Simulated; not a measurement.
Input (PBE0/def2-TZVPD):

Input:
```yaml
crystal:
  periodic: [false, false, false]
  atoms:
    - {symbol: S, position_ang: [-0.00745418, 0.00930076, 1.18886061]}
    - {symbol: C, position_ang: [-0.00314603, 1.23475990, -0.01554078]}
    - {symbol: C, position_ang: [0.00321953, -1.23485160, 0.00381953]}
    - {symbol: C, position_ang: [0.00610781, 0.70120956, -1.27203811]}
    - {symbol: C, position_ang: [0.00977370, -0.72102529, -1.26088861]}
    - {symbol: H, position_ang: [-0.00764255, 2.27441778, 0.26701165]}
    - {symbol: H, position_ang: [0.00407084, -2.26996127, 0.30263693]}
    - {symbol: H, position_ang: [0.01016329, 1.29868792, -2.17207880]}
    - {symbol: H, position_ang: [0.01694535, -1.33251200, -2.15145173]}
basis:
  gaussian:
    orbitals: def2-TZVPD
hamiltonian:
  xc: {name: PBE0}
magnetization: {spin_polarized: true, initial_magnetization: 2}
```

End of the output:

```
integrals: 0.15 GiB planned
1215 factors; their error is unknown
mean field: 1.87 GiB planned
mean field evaluation 1: about -15024.8473 eV, gradient 4.9e1 eV
mean field evaluation 2: about -14991.2960 eV, gradient 8.9e1 eV
mean field evaluation 4: about -15036.4488 eV, gradient 5.9e0 eV
mean field evaluation 8: about -15036.6416 eV, gradient 1.3e-1 eV
mean field evaluation 16: about -15036.6618 eV, gradient 1.1e-3 eV
mean field evaluation 32: about -15037.4213 eV, gradient 1.7e-3 eV
mean field -15037.42128215 eV, -552.6150393889 hartree, gradient 1.1e-6 eV, S^2 2.009039; 3 other end points of the search recorded, 0 dependent functions left out
reference -15037.42132527 eV, -552.6150409736 hartree; 23, 21 occupied and 207, 209 virtual orbitals, 1215 factors
Total energy: -15037.42132527 eV, -552.6150409736 hartree
```
